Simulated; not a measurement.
Born–Oppenheimer molecular dynamics of C2H2ClF (6 atoms, charge 0, multiplicity 1). It starts from a relaxed structure.

These are results of RKS r2SCAN-D4/6-31G*, not measurements.

```json
{
 "ensemble": "NVE (velocity Verlet)",
 "time step": "1 fs",
 "steps asked": "300",
 "starting velocities drawn for": "400 K",
 "masses": "H 2.014 u",
 "seed": "772286"
}
```

First frame:

```xyz
6
Properties=species:S:1:pos:R:3
C -0.316 0.679 0.124
C 0.309 -0.469 -0.107
F 1.625 -0.555 -0.297
Cl -0.450 -2.021 -0.203
H 0.262 1.596 0.163
H -1.388 0.706 0.273
```

(1) What does the run give?

(2) What happens to the structure?

(3) How do temperature and energy run in time?

## Answers

(1) All steps were run.

* steps done: 300
* time covered: 300 fs
* mean temperature over the second half: 201 K
* spread of the potential energy over the second half: 6.2 meV per atom
* mean potential energy of the second half above the start: 17.2 meV per atom

The conserved energy stayed within 0.16 meV per atom of its start (net change 0.072 meV per atom), so the integration is sound. The temperature averaged 0.50 of the 400 K drawn at the start: a run that starts near a minimum puts about half its kinetic energy into the potential. A run of 0.3 ps of so small a system gives no equilibrium averages.

(2) The same pairs are bonded in the first frame and the last. Pairs count as bonded within 1.25 times the sum of covalent radii (0.12 Å more for H–H). The details hang on the random start.

(3) 
```
time (fs)  T (K)  potential energy less start (eV)  conserved less start (meV/atom)
      0.0    400                             0.000                             0.00
     25.0    174                             0.117                             0.11
     50.0    162                             0.124                             0.12
     75.0    256                             0.075                             0.09
    100.0    241                             0.082                             0.04
    125.0    268                             0.069                             0.09
    150.0    207                             0.101                             0.10
    175.0    173                             0.118                             0.09
    200.0    359                             0.021                             0.03
    225.0    179                             0.115                             0.09
    250.0    149                             0.130                             0.11
    275.0    256                             0.075                             0.07
    300.0    223                             0.092                             0.07
```

The run took 4.2 min on 1 thread of Intel(R) Xeon(R) 6975P-C (Granite Rapids), with other jobs on the host, peak memory 0.24 GiB.
